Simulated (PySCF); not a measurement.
Planning a geometry optimisation on [Cr(CO)4]+, `[O+]#[C-]->[Cr+](<-[C-]#[O+])(<-[C-]#[O+])<-[C-]#[O+]` [sextet].

Method: PBE0-D3(BJ)/def2-SVP geometry optimisation, gas phase (PySCF 2.14.0). Work: geometry optimisation from a GFN2-xTB start, density fitting, unrestricted. The input is one job of a driver script: a line of settings, then coordinates in Å.

Input:
```
{"job": {"xc": "PBE0", "basis": "def2-SVP", "d3": "d3bj", "grid": 1, "kind": "geom"}, "charge": 1, "multiplicity": 6}
O      1.648790     2.486480    -0.993580
C      1.062440     1.587190    -0.645510
Cr     0.003850    -0.006740    -0.007800
C     -1.308760     0.596970     1.399230
O     -2.039560     0.943310     2.186620
C      1.252760    -1.379970     0.783450
O      1.953130    -2.143550     1.230970
C     -0.992220    -0.814700    -1.565060
O     -1.553300    -1.257020    -2.438670
```

Hardware: Arm Neoverse V2, one thread, shared host.

Q: How large is the basis?

A: 143 functions.

Question: Which is nearest to the wall time?
A. 88 s
B. 11 s
C. 12 min
D. 88 min

Answer: A. The run took 88 s. The run took 5 energy-and-gradient evaluations and 47 SCF cycles, 18 s an evaluation on average.

Q: At this speed, how long would 1000 such jobs take on 32 cores, one job a core?

A: 1000/32 gives 32 rounds of 88 s, about 47 min of wall time and 24 core-hours, if the jobs don't slow each other.

The output:
```
step   0  E = -1496.35705170  max force = 0.027160
step   1  E = -1496.36609601  max force = 0.009345
step   2  E = -1496.36799237  max force = 0.001320
step   3  E = -1496.36818396  max force = 0.000296
step   4  E = -1496.36819598  max force = 0.000165
optimisation converged
```

Energies in Eh; «max force» is the largest Cartesian gradient component in Eh/bohr.

The host was shared with other jobs, so the times are rough.

The run converged: final energy -1496.36820 Eh after 4 steps.
